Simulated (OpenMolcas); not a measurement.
# A workflow on CF (SMILES [C]F)

We compute a single-point energy (ROHF/ANO-XS-VDZ), then a single-point energy (CASSCF(3,3)/ANO-XS-VDZ), then the energy (CASPT2(3,3)/ANO-XS-VDZ) of CF. 

The calculation is run with OpenMolcas 26.06.

**1. The system as given**

The species is CF (2 atoms), meant as a doublet with charge 0. As SMILES, `[C]F`. Geometry: relaxed at PBE0-D4/def2-TZVP.

Bond lengths: C1–F2 1.268 Å.

**2. The energy at ROHF/ANO-XS-VDZ (DKH2, scramble 0.25) (run 1)**

Contents of step1.inp:

```
&GATEWAY
  COORD
  2
  angstrom
  C        0.000000       0.000000       0.003080
  F        0.000000       0.000000       1.271320
  BASIS = ANO-XS-VDZ
  GROUP = NoSym

&SEWARD
  RELATIVISTIC = R02E00

&SCF
  UHF
  SPIN = 2
  SCRAMBLE = 0.25
  PRORBITALS = 1 1

&RASSCF
  FILEORB = $Project.UnaOrb
  SPIN = 2
  NACTEL = 1 0 0
  INACTIVE = 7
  RAS2 = 1
  OUTORBITALS = Canonical
  ORBLISTING = Nothing
```

Started as:

```sh
export MOLCAS_MEM=1860
pymolcas step1.inp > step1.log
```

Output:

```text
--- Start Module: gateway ---
[...]
--- Stop Module: gateway /rc=_RC_ALL_IS_WELL_ ---
[...]
      Basis functions           18
[...]
--- Start Module: scf ---
[...]
       Convergence after  16 Iterations
[...]
::    Total SCF energy                               -137.2267006430
[...]
      Total spin, S                                     0.5025735372
[...]
--- Stop Module: scf /rc=_RC_ALL_IS_WELL_ ---
--- Start Module: rasscf ---
[...]
      Number of active orbitals                  1
[...]
      Spin quantum number                      0.5
[...]
      Active orbitals                            1
[...]
      Number of CSFs                             1
[...]
      Number of root(s) required                 1
[...]
      Convergence after  7 iterations
[...]
      printout of CI-coefficients larger than  0.05 for root  1
      energy=    -137.224805
      conf/sym  1     Coeff  Weight
             1  u   1.00000 1.00000
      Natural orbitals and occupation numbers for root  1
      sym 1:   1.000000
      ************************************************************************************************************************
      *                                                    Final results                                                     *
[...]
::    RASSCF root number  1 Total energy:   -137.22480497
[...]
      Total electronic charge=   15.000000
      Total            charge=   -0.000000
[...]
      Dipole Moment (debye):
      Origin of the operator (angstrom)=    0.0000    0.0000    0.7804
                   X=  6.7702E-08               Y=  6.0246E-08               Z=  1.0790E-01           Total=  1.0790E-01
      Quadrupole Moment (debye*angstrom):
[...]
--- Stop Module: rasscf /rc=_RC_ALL_IS_WELL_ ---
[...]
```

It took 2 s on 1 thread of Intel Xeon 6975P-C (Granite Rapids), shared host; peak memory 0.37 GiB.

**3. A single-point energy at CASSCF(3,3)/ANO-XS-VDZ (DKH2) (run 2)**

Contents of step2.inp:

```
>>> EXPORT MOLCAS_PRINT=2

&GATEWAY
 COORD
 2
 angstrom
 C        0.000000       0.000000       0.003080
 F        0.000000       0.000000       1.271320
 BASIS=ANO-XS-VDZ
 GROUP=NoSym

&SEWARD
 RELATIVISTIC=R02E00

&RASSCF
 FILEORB=$CurrDir/step1.RasOrb
 SPIN=2
 NACTEL=3 0 0
 INACTIVE=6
 RAS2=3
 ORBLISTING=Nothing
 ORBAPPEAR=Compact
```

Started as:

```sh
export MOLCAS_MEM=1860
pymolcas step2.inp > step2.log
```

Output:

```text
--- Start Module: gateway ---
[...]
--- Stop Module: gateway /rc=_RC_ALL_IS_WELL_ ---
--- Start Module: seward ---
[...]
      Basis functions           18
--- Stop Module: seward /rc=_RC_ALL_IS_WELL_ ---
--- Start Module: rasscf ---
[...]
      Number of active orbitals                  3
[...]
      Spin quantum number                      0.5
[...]
      Active orbitals                            3
[...]
      Number of CSFs                             8
[...]
      Number of root(s) required                 1
[...]
      Convergence after 10 iterations
[...]
      printout of CI-coefficients larger than  0.05 for root  1
      energy=    -137.240884
      conf/sym  111     Coeff  Weight
             1  2u0  -0.98892 0.97796
             8  0u2  -0.14847 0.02204
      Natural orbitals and occupation numbers for root  1
      sym 1:   1.955914   1.000000   0.044086
      ************************************************************************************************************************
      *                                                    Final results                                                     *
[...]
::    RASSCF root number  1 Total energy:   -137.24088373
[...]
      Total electronic charge=   15.000000
      Total            charge=   -0.000000
[...]
      Dipole Moment (debye):
      Origin of the operator (angstrom)=    0.0000    0.0000    0.7804
                   X= -3.0698E-11               Y=  3.9959E-11               Z= -5.9576E-02           Total=  5.9576E-02
      Quadrupole Moment (debye*angstrom):
[...]
--- Stop Module: rasscf /rc=_RC_ALL_IS_WELL_ ---
[...]
```

It took 1.3 s on 1 thread of Intel Xeon 6975P-C (Granite Rapids), shared host; peak memory 0.37 GiB.

**4. The energy at CASPT2(3,3)/ANO-XS-VDZ (DKH2, ipea shift 0.25 Eh, pt2 variant SS) (run 3)**

Contents of step3.input:

```
&GATEWAY
Coord
2
angstrom
C        0.000000       0.000000       0.003080
F        0.000000       0.000000       1.271320
Basis = ANO-XS-VDZ
Group = NoSym
&SEWARD
Relativistic = R02E00
&RASSCF
FileOrb = $CurrDir/step2.RasOrb
Spin = 2
Nactel = 3 0 0
Inactive = 6
Ras2 = 3
OrbListing = Nothing
OrbAppear = Compact
&CASPT2
Imaginary = 0.2
```

Started as:

```sh
export MOLCAS_MEM=1860
pymolcas step3.input > step3.log
```

Output:

```text
--- Start Module: gateway ---
[...]
--- Stop Module: gateway /rc=_RC_ALL_IS_WELL_ ---
[...]
      Basis functions           18
[...]
--- Start Module: rasscf ---
[...]
      Number of active orbitals                  3
[...]
      Spin quantum number                      0.5
[...]
      Active orbitals                            3
[...]
      Number of CSFs                             8
[...]
      Number of root(s) required                 1
[...]
      Convergence after  4 iterations
[...]
      printout of CI-coefficients larger than  0.05 for root  1
      energy=    -137.240884
      conf/sym  111     Coeff  Weight
             1  2u0  -0.98892 0.97796
             8  0u2  -0.14847 0.02204
      Natural orbitals and occupation numbers for root  1
      sym 1:   1.955914   1.000000   0.044086
      ************************************************************************************************************************
      *                                                    Final results                                                     *
[...]
::    RASSCF root number  1 Total energy:   -137.24088373
[...]
      Total electronic charge=   15.000000
      Total            charge=   -0.000000
[...]
      Dipole Moment (debye):
      Origin of the operator (angstrom)=    0.0000    0.0000    0.7804
                   X= -1.8303E-11               Y=  1.9391E-11               Z= -5.9572E-02           Total=  5.9572E-02
      Quadrupole Moment (debye*angstrom):
[...]
--- Stop Module: rasscf /rc=_RC_ALL_IS_WELL_ ---
--- Start Module: caspt2 ---
[...]
      E2 (Variational):          -0.1599742381
      Total energy:            -137.4008579688
[...]
      Reference weight:           0.95419
[...]
::    CASPT2 Root  1     Total energy:   -137.40085797
[...]
--- Stop Module: caspt2 /rc=_RC_ALL_IS_WELL_ ---
[...]
```

Wall time 1.2 s (1 thread of Intel Xeon 6975P-C (Granite Rapids), shared host); peak memory 0.37 GiB.

**5. Summary of results**

```
                                                     quantity          value
                         run 1, ROHF/ANO-XS-VDZ: total energy  -137.22480 Eh
                        run 1, ROHF/ANO-XS-VDZ: dipole moment         0.11 D
                  run 2, CASSCF(3,3)/ANO-XS-VDZ: total energy  -137.24088 Eh
run 2, CASSCF(3,3)/ANO-XS-VDZ: dipole moment (CASSCF density)         0.06 D
                  run 3, CASPT2(3,3)/ANO-XS-VDZ: total energy  -137.40086 Eh
run 3, CASPT2(3,3)/ANO-XS-VDZ: dipole moment (CASSCF density)         0.06 D
```
